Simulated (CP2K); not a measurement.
# BP2H5 (SMILES BPP) at MNDO

What is the vertical electron affinity of BP2H5 at MNDO? 

Program for the calculation: CP2K 2026.2.

5 further runs of the same task are left out: 1 that didn't finish, 4 set aside as unsound or not needed.

## 1. Starting point

BP2H5: 8 atoms, total charge 0, spin state singlet. As SMILES, `BPP`. The shape is that of a GFN2-xTB optimisation. This is one conformer, not always the lowest.

Bond lengths: B1–P2 1.841 Å, P2–P3 2.168 Å, B1–H4 1.169 Å, B1–H5 1.168 Å, P2–H6 1.386 Å, P3–H7 1.394 Å, P3–H8 1.396 Å. Angles: B1–P2–P3 104.6°, B1–P2–H6 103.6°, P3–P2–H6 102.7°, P2–B1–H4 118.9°, P2–B1–H5 119.8°, P2–P3–H7 94.3°, P2–P3–H8 97.0°, H4–B1–H5 120.8°, H7–P3–H8 91.9°.

## 2. Energy and gradient at MNDO

File mol.inp:

```
&GLOBAL
 PROJECT mol
 RUN_TYPE ENERGY_FORCE
 PRINT_LEVEL MEDIUM
&END
&FORCE_EVAL
 METHOD Quickstep
 &DFT
  CHARGE 0
  MULTIPLICITY 1
  &QS
   METHOD MNDO
   EPS_DEFAULT 1.0E-10
   &SE
    &COULOMB
     CUTOFF [angstrom] 50
     RC_RANGE [angstrom] 0
    &END
    &EXCHANGE
     CUTOFF [angstrom] 50
     RC_RANGE [angstrom] 0
    &END
   &END
  &END
  &POISSON
   PERIODIC NONE
   POISSON_SOLVER ANALYTIC
  &END
  &SCF
   SCF_GUESS ATOMIC
   EPS_SCF 1.0E-07
   MAX_SCF 150
   &DIAGONALIZATION
    ALGORITHM STANDARD
   &END
   &MIXING
    METHOD DIRECT_P_MIXING
    ALPHA 0.4
   &END
  &END
  &PRINT
   &MOMENTS
    PERIODIC F
    REFERENCE COM
    MAX_MOMENT 1
   &END
   &MO ON
    ENERGIES T
    OCCUPATION_NUMBERS T
    NDIGITS 6
    &EACH
     QS_SCF 0
    &END
    ADD_LAST NUMERIC
   &END
   &HIRSHFELD OFF
   &END
  &END
 &END
 &SUBSYS
  &CELL
   ABC [angstrom] 11.7 11.2 11.5
   PERIODIC NONE
  &END
  &COORD
   UNIT bohr
   B     -1.8100553     1.4335273    -2.0478206
   P      1.1218359     1.1954785    -0.1888025
   P      1.4596245    -2.7896137     0.7008238
   H     -2.1723536    -0.0302545    -3.6628561
   H     -3.1314841     3.1820342    -1.7907801
   H      0.4745669     2.2476214     2.1199326
   H      3.8246545    -2.5381290     1.8337713
   H      0.2332111    -2.7006832     3.0357316
  &END
  &TOPOLOGY
   &CENTER_COORDINATES
   &END
  &END
 &END
 &PRINT
  &FORCES ON
  &END
 &END
&END
```

The run is started by

```sh
$ OMP_NUM_THREADS=1 cp2k.psmp -i mol.inp > mol.out 2>&1
```

The program printed:

```text
CP2K| version string:                                       CP2K version 2026.2
[...]
 GLOBAL| Method name                                                        CP2K
[...]
 GLOBAL| Run type                                                   ENERGY_FORCE
[...]
                             - Atoms:                                          8
[...]
                             - Spherical basis functions:                     17
[...]
 Number of electrons:                                                         18
[...]
     1 P_Mix/Diag. 0.40E+00    0.0     0.88659211       -12.7586734734 -1.28E+01
[...]
    25 DIIS/Diag.  0.82E-07    0.0     0.00000010       -16.6523055896 -1.21E-13
  *** SCF run converged in    25 steps ***
  Core-core repulsion energy [eV]:                            729.72656345252619
  Core Hamiltonian energy [eV]:                              -671.33513684417107
  Two-electron integral energy [eV]:                        -1023.04741220542792
  Electronic energy [eV]:                                   -1182.85884294688503
  Total energy [eV]:                                         -453.13227949435884
  Atomic reference energy [eV]:                               453.50259057488557
  Heat of formation [kcal/mol]:                                 8.53957706175779
[...]
 SE_DIPOLE| Moment [Debye]          1.10396874       0.43387565      -1.80383586
 SE_DIPOLE| Derivative [a.u.]       0.00000000       0.00000000       0.00000000
 ENERGY| Total FORCE_EVAL ( QS ) energy [hartree]            -16.652305589566051
 FORCES| Atomic forces [hartree/bohr]
 FORCES|   Atom     x               y               z               |f|
 FORCES|      1  1.93624288E-02  6.66188792E-04  5.46696229E-03   2.01304529E-02
 FORCES|      2 -2.44462765E-02 -3.23665353E-02  1.39253926E-02   4.28850743E-02
 FORCES|      3  7.85605362E-03  4.96070615E-02  2.98479481E-02   5.84249787E-02
 FORCES|      4  6.24556177E-04  4.26490321E-03  7.33855058E-03   8.51080456E-03
 FORCES|      5  3.84704800E-03 -6.37326587E-03  1.21176025E-03   7.54232451E-03
 FORCES|      6  4.03877730E-03 -8.57630829E-03 -1.99007579E-02   2.20432518E-02
 FORCES|      7 -2.06990351E-02 -4.12318301E-03 -1.41425485E-02   2.54059514E-02
 FORCES|      8  9.41644763E-03 -3.09886102E-03 -2.37473074E-02   2.57333837E-02
 FORCES| Sum    -8.32667268E-17  7.77156117E-16 -3.88578059E-16
 FORCES| Total atomic force                                       8.72867622E-16
[...]
```

Run time: 0.44 s. Hardware: 1 thread of Arm Neoverse N1, shared host; peak memory 0.13 GiB.

## 3. The doublet anion at the same level

File gas.inp:

```
&GLOBAL
  PROJECT_NAME gas
  RUN_TYPE ENERGY_FORCE
  PRINT_LEVEL MEDIUM
&END GLOBAL
&FORCE_EVAL
  METHOD QUICKSTEP
  &DFT
    CHARGE -1
    MULTIPLICITY 2
    UNRESTRICTED_KOHN_SHAM T
    &QS
      METHOD MNDO
      EPS_DEFAULT 1.0E-10
      &SE
        &COULOMB
          CUTOFF [angstrom] 50
          RC_RANGE [angstrom] 0
        &END COULOMB
        &EXCHANGE
          CUTOFF [angstrom] 50
          RC_RANGE [angstrom] 0
        &END EXCHANGE
      &END SE
    &END QS
    &POISSON
      PERIODIC NONE
      POISSON_SOLVER ANALYTIC
    &END POISSON
    &SCF
      SCF_GUESS ATOMIC
      EPS_SCF 1.0E-07
      MAX_SCF 150
      ADDED_MOS 2
      &DIAGONALIZATION
        ALGORITHM STANDARD
      &END DIAGONALIZATION
      &MIXING
        METHOD DIRECT_P_MIXING
        ALPHA 0.4
      &END MIXING
    &END SCF
    &PRINT
      &MOMENTS
        PERIODIC F
        REFERENCE COM
        MAX_MOMENT 1
      &END MOMENTS
      &MO ON
        ENERGIES T
        OCCUPATION_NUMBERS T
        NDIGITS 6
        &EACH
          QS_SCF 0
        &END EACH
        ADD_LAST NUMERIC
      &END MO
      &HIRSHFELD OFF
      &END HIRSHFELD
    &END PRINT
  &END DFT
  &SUBSYS
    &CELL
      ABC [angstrom] 11.7 11.2 11.5
      PERIODIC NONE
    &END CELL
    &COORD
      UNIT bohr
      B     -1.8100553     1.4335273    -2.0478206
      P      1.1218359     1.1954785    -0.1888025
      P      1.4596245    -2.7896137     0.7008238
      H     -2.1723536    -0.0302545    -3.6628561
      H     -3.1314841     3.1820342    -1.7907801
      H      0.4745669     2.2476214     2.1199326
      H      3.8246545    -2.5381290     1.8337713
      H      0.2332111    -2.7006832     3.0357316
    &END COORD
    &TOPOLOGY
      &CENTER_COORDINATES
      &END CENTER_COORDINATES
    &END TOPOLOGY
  &END SUBSYS
  &PRINT
    &FORCES ON
    &END FORCES
  &END PRINT
&END FORCE_EVAL
```

The run is started by

```sh
$ OMP_NUM_THREADS=1 cp2k.psmp gas.inp > gas.out
```

The program printed:

```text
CP2K| version string:                                       CP2K version 2026.2
[...]
 GLOBAL| Method name                                                        CP2K
[...]
 GLOBAL| Run type                                                   ENERGY_FORCE
[...]
                             - Atoms:                                          8
[...]
                             - Spherical basis functions:                     17
[...]
 Number of electrons:                                                         10
[...]
     1 P_Mix/Diag. 0.40E+00    0.0     0.43556496       -12.9268421899 -1.29E+01
[...]
    28 DIIS/Diag.  0.90E-07    0.0     0.00000007       -16.6986337809 -2.52E-13
  *** SCF run converged in    28 steps ***
  Core-core repulsion energy [eV]:                            729.72656345252619
  Core Hamiltonian energy [eV]:                              -700.89470888077176
  Two-electron integral energy [eV]:                         -966.44957652722690
  Electronic energy [eV]:                                   -1184.11949714438515
  Total energy [eV]:                                         -454.39293369185890
  Atomic reference energy [eV]:                               453.50259057488557
  Heat of formation [kcal/mol]:                               -20.53180166249696
[...]
 SE_DIPOLE| Moment [Debye]          0.54563970      -0.39440127      -1.20637705
 SE_DIPOLE| Derivative [a.u.]       0.00000000       0.00000000       0.00000000
 ENERGY| Total FORCE_EVAL ( QS ) energy [hartree]            -16.698633780890201
 FORCES| Atomic forces [hartree/bohr]
 FORCES|   Atom     x               y               z               |f|
 FORCES|      1  5.38586822E-02  1.84152171E-03  2.47974359E-02   5.93216797E-02
 FORCES|      2 -5.27028322E-02 -9.15251884E-03 -7.46331613E-03   5.40097973E-02
 FORCES|      3  1.40258178E-02  1.88500130E-02  3.66440627E-02   4.35296897E-02
 FORCES|      4 -3.63839617E-03  7.76460348E-03  3.54307033E-03   9.27794919E-03
 FORCES|      5 -4.34706697E-03 -7.80126734E-03 -6.89439951E-04   8.95723678E-03
 FORCES|      6  3.91138569E-03 -9.62190592E-04 -2.09241769E-02   2.13083535E-02
 FORCES|      7 -1.96940436E-02 -6.01948968E-03 -1.32384261E-02   2.44815346E-02
 FORCES|      8  8.58645321E-03 -4.52067173E-03 -2.26692099E-02   2.46588063E-02
 FORCES| Sum    -1.59594560E-16  3.60822483E-16  8.32667268E-17
 FORCES| Total atomic force                                       4.03232731E-16
[...]
```

It took 0.48 s on 1 thread of Arm Neoverse N1, shared host; peak memory 0.13 GiB.

## 4. Summary of results

At MNDO:

| quantity | value |
| --- | --- |
| singlet BP2H5: total energy | -16.65231 Eh |
| singlet BP2H5: dipole moment | 2.16 D |
| singlet BP2H5: HOMO energy | -10.51 eV |
| singlet BP2H5: heat of formation at this unrelaxed shape | 8.5 kcal/mol |
| singlet BP2H5: largest force on an atom | 3.004 eV/Å |
| doublet anion: total energy | -16.69863 Eh |
| doublet anion: HOMO energy (highest over α and β) | -1.54 eV |
| doublet anion: LUMO energy (lowest over α and β) | 5.73 eV |
| doublet anion: heat of formation at this unrelaxed shape | -20.5 kcal/mol |
| doublet anion: largest force on an atom | 3.050 eV/Å |
| vertical electron affinity (to the doublet anion) | 1.261 eV |

At fixed nuclei the extra electron is bound by 1.26 eV (29 kcal/mol). The largest force (singlet BP2H5) is 3.00 eV/Å: the shape isn't a stationary point for this species at this level. A minimal valence basis can't be trusted even for the sign of an electron affinity.
